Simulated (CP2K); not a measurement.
# PH2 (SMILES [PH2]): U-r2SCAN/TZV2P-MOLOPT-SCAN-GTH (core potential)

Aim: the vertical doublet–quartet gap of PH2 at U-r2SCAN/TZV2P-MOLOPT-SCAN-GTH (core potential), from 2 runs. 

Program for the calculation: CP2K 2026.2.

## 1. The system as given

PH2 has 3 atoms, charge 0, and is taken as a doublet. SMILES: `[PH2]`. The shape is that of a PBE0-D4/def2-TZVP optimisation.

Bond lengths: P1–H2 1.424 Å, P1–H3 1.424 Å. Angles: H2–P1–H3 91.5°.

## 2. The energy at U-r2SCAN/TZV2P-MOLOPT-SCAN-GTH (core potential)

Input file molecule.xyz:

```xyz
3

P      0.525730    -0.309370     0.258210
H      0.114640     1.051490     0.176750
H     -0.640370    -0.742120    -0.434970
```

Input file qs.inp:

```
&GLOBAL
  PROJECT_NAME qs
  RUN_TYPE ENERGY
  PRINT_LEVEL MEDIUM
&END

&FORCE_EVAL
  METHOD QS
  &DFT
    BASIS_SET_FILE_NAME BASIS_MOLOPT_UZH
    POTENTIAL_FILE_NAME POTENTIAL_UZH
    CHARGE 0
    MULTIPLICITY 2
    UKS T
    &QS
      METHOD GPW
      EPS_DEFAULT 1.0E-10
    &END
    &MGRID
      CUTOFF 550
      REL_CUTOFF 50
      NGRIDS 4
    &END
    &POISSON
      PERIODIC NONE
      POISSON_SOLVER MULTIPOLE
    &END
    &SCF
      SCF_GUESS ATOMIC
      EPS_SCF 1.0E-06
      MAX_SCF 30
      &OT ON
        MINIMIZER DIIS
        PRECONDITIONER FULL_SINGLE_INVERSE
      &END
      &OUTER_SCF
        EPS_SCF 1.0E-06
        MAX_SCF 10
      &END
    &END
    &XC
      &XC_FUNCTIONAL
        &MGGA_X_R2SCAN
        &END
        &MGGA_C_R2SCAN
        &END
      &END
    &END
    &PRINT
      &MOMENTS
        PERIODIC F
        REFERENCE COM
        MAX_MOMENT 1
      &END
      &MO_CUBES
        NLUMO 5
        NHOMO -1
        WRITE_CUBE F
      &END
      &HIRSHFELD OFF
      &END
    &END
  &END
  &SUBSYS
    &CELL
      ABC [angstrom] 8.2 8.8 7.7
      PERIODIC NONE
    &END
    &TOPOLOGY
      COORD_FILE_NAME molecule.xyz
      COORD_FILE_FORMAT XYZ
      &CENTER_COORDINATES
      &END
    &END
    &KIND P
      BASIS_SET TZV2P-MOLOPT-SCAN-GTH-q5
      POTENTIAL GTH-SCAN-q5
    &END
    &KIND H
      BASIS_SET TZV2P-MOLOPT-SCAN-GTH-q1
      POTENTIAL GTH-SCAN-q1
    &END
  &END
&END
```

Launch:

```console
$ OMP_NUM_THREADS=1 cp2k.psmp -i qs.inp > qs.out 2>&1
```

Output:

```text
CP2K| version string:                                       CP2K version 2026.2
[...]
 GLOBAL| Method name                                                        CP2K
[...]
 GLOBAL| Run type                                                         ENERGY
[...]
 DFT| Spin unrestricted (spin-polarized) Kohn-Sham calculation               UKS
 DFT| Multiplicity                                                             2
[...]
 DFT| Charge                                                                   0
[...]
 FUNCTIONAL| MGGA_X_R2SCAN:
[...]
 FUNCTIONAL| MGGA_C_R2SCAN:
[...]
 QS| Method:                                                                 GPW
[...]
 QS| Density cutoff [a.u.]:                                                275.0
[...]
 QS| Relative density cutoff [a.u.]:                                        25.0
[...]
                             - Atoms:                                          3
[...]
                             - Spherical basis functions:                     57
[...]
 Number of electrons:                                                          4
[...]
     1 OT DIIS     0.80E-01    2.5     0.10115692        -7.1918356934 -7.19E+00
[...]
    29 OT DIIS     0.80E-01    2.8     0.00000099        -7.7114622030 -1.02E-10
  *** SCF run converged in    29 steps ***
[...]
  Overlap energy of the core charge distribution:               0.00000005947374
  Self energy of the core charge distribution:                -19.14096137172295
  Core Hamiltonian energy:                                      4.45227631699708
  Hartree energy:                                               9.30809300903727
  Exchange-correlation energy:                                 -2.33087021683442
  Total energy:                                                -7.71146220304929
[...]
                     Mulliken Population Analysis
 #  Atom  Element  Kind  Atomic population (alpha,beta) Net charge  Spin moment
       1     P        1         3.007737     1.988059     0.004204     1.019678
       2     H        2         0.496289     0.506057    -0.002346    -0.009768
       3     H        2         0.495974     0.505884    -0.001857    -0.009910
 # Total charge and spin        4.000000     3.000000    -0.000000     1.000000
[...]
  Dipole moment [Debye]
    X= -0.5160014E+00 Y=  0.2965666E+00 Z= -0.2555931E+00  Total=      0.6477168
[...]
 HOMO - LUMO gap [eV] :    4.029836
 ENERGY| Total FORCE_EVAL ( QS ) energy [hartree]             -7.711462203049287
[...]
```

It took 83 s on 1 thread of Arm Neoverse V2, shared host; peak memory 1.1 GiB.

## 3. The quartet

Input file job.inp:

```
&FORCE_EVAL
 METHOD QUICKSTEP
 &DFT
  BASIS_SET_FILE_NAME BASIS_MOLOPT_UZH
  POTENTIAL_FILE_NAME POTENTIAL_UZH
  MULTIPLICITY 4
  UKS T
  &QS
   METHOD GPW
   EPS_DEFAULT 1.0E-10
  &END
  &MGRID
   CUTOFF 550
   REL_CUTOFF 50
   NGRIDS 4
  &END
  &POISSON
   PERIODIC NONE
   POISSON_SOLVER MULTIPOLE
  &END
  &SCF
   SCF_GUESS ATOMIC
   EPS_SCF 1.0E-06
   MAX_SCF 30
   &OT
    MINIMIZER DIIS
    PRECONDITIONER FULL_ALL
   &END
   &OUTER_SCF
    EPS_SCF 1.0E-06
    MAX_SCF 10
   &END
  &END
  &XC
   &XC_FUNCTIONAL
    &MGGA_X_R2SCAN
    &END
    &MGGA_C_R2SCAN
    &END
   &END
  &END
  &PRINT
   &MOMENTS
    PERIODIC F
    REFERENCE COM
    MAX_MOMENT 1
   &END
   &MO_CUBES
    NLUMO 3
    NHOMO -1
    WRITE_CUBE F
   &END
   &HIRSHFELD OFF
   &END
  &END
 &END
 &SUBSYS
  &CELL
   ABC 8.2 8.8 7.7
   PERIODIC NONE
  &END
  &COORD
   P      0.525730    -0.309370     0.258210
   H      0.114640     1.051490     0.176750
   H     -0.640370    -0.742120    -0.434970
  &END
  &TOPOLOGY
   &CENTER_COORDINATES
   &END
  &END
  &KIND P
   BASIS_SET TZV2P-MOLOPT-SCAN-GTH-q5
   POTENTIAL GTH-SCAN-q5
  &END
  &KIND H
   BASIS_SET TZV2P-MOLOPT-SCAN-GTH-q1
   POTENTIAL GTH-SCAN-q1
  &END
 &END
&END

&GLOBAL
 PROJECT job
 RUN_TYPE ENERGY
 PRINT_LEVEL MEDIUM
&END
```

Launch:

```console
$ OMP_NUM_THREADS=1 cp2k.psmp -i job.inp -o job.out
```

Output, cut to the lines that bear on the results:

```text
CP2K| version string:                                       CP2K version 2026.2
[...]
 GLOBAL| Method name                                                        CP2K
[...]
 GLOBAL| Run type                                                         ENERGY
[...]
 DFT| Spin unrestricted (spin-polarized) Kohn-Sham calculation               UKS
 DFT| Multiplicity                                                             4
[...]
 DFT| Charge                                                                   0
[...]
 FUNCTIONAL| MGGA_X_R2SCAN:
[...]
 FUNCTIONAL| MGGA_C_R2SCAN:
[...]
 QS| Method:                                                                 GPW
[...]
 QS| Density cutoff [a.u.]:                                                275.0
[...]
 QS| Relative density cutoff [a.u.]:                                        25.0
[...]
                             - Atoms:                                          3
[...]
                             - Spherical basis functions:                     57
[...]
 Number of electrons:                                                          5
[...]
     1 OT DIIS     0.15E+00    2.5     0.06215763        -7.1121475245 -7.11E+00
[...]
    22 OT DIIS     0.15E+00    2.8     0.00000095        -7.4914068327 -3.92E-10
  *** SCF run converged in    22 steps ***
[...]
  Overlap energy of the core charge distribution:               0.00000005947374
  Self energy of the core charge distribution:                -19.14096137172295
  Core Hamiltonian energy:                                      4.65252281463721
  Hartree energy:                                               9.37156513468791
  Exchange-correlation energy:                                 -2.37453346978088
  Total energy:                                                -7.49140683270497
[...]
                     Mulliken Population Analysis
 #  Atom  Element  Kind  Atomic population (alpha,beta) Net charge  Spin moment
       1     P        1         3.710251     1.224686     0.065062     2.485565
       2     H        2         0.644255     0.387791    -0.032046     0.256463
       3     H        2         0.645494     0.387522    -0.033016     0.257972
 # Total charge and spin        5.000000     2.000000    -0.000000     3.000000
[...]
 HOMO - LUMO gap [eV] :    3.779596
 ENERGY| Total FORCE_EVAL ( QS ) energy [hartree]             -7.491406832704973
[...]
```

Wall time 65 s (1 thread of Arm Neoverse V2, shared host); peak memory 1.1 GiB.

## 4. Summary of results

Level: U-r2SCAN/TZV2P-MOLOPT-SCAN-GTH (core potential).

```
                                        quantity        value
                           doublet: total energy  -7.71146 Eh
                          doublet: dipole moment       0.65 D
     doublet: HOMO energy (highest over α and β)     -6.45 eV
      doublet: LUMO energy (lowest over α and β)     -3.37 eV
                                   doublet: ⟨S²⟩        0.762
                           quartet: total energy  -7.49141 Eh
                          quartet: dipole moment       0.03 D
     quartet: HOMO energy (highest over α and β)     -1.52 eV
                                   quartet: ⟨S²⟩        3.757
vertical energy of the quartet above the doublet     5.988 eV
```

At this shape the quartet lies 5.99 eV (578 kJ/mol) above the doublet.
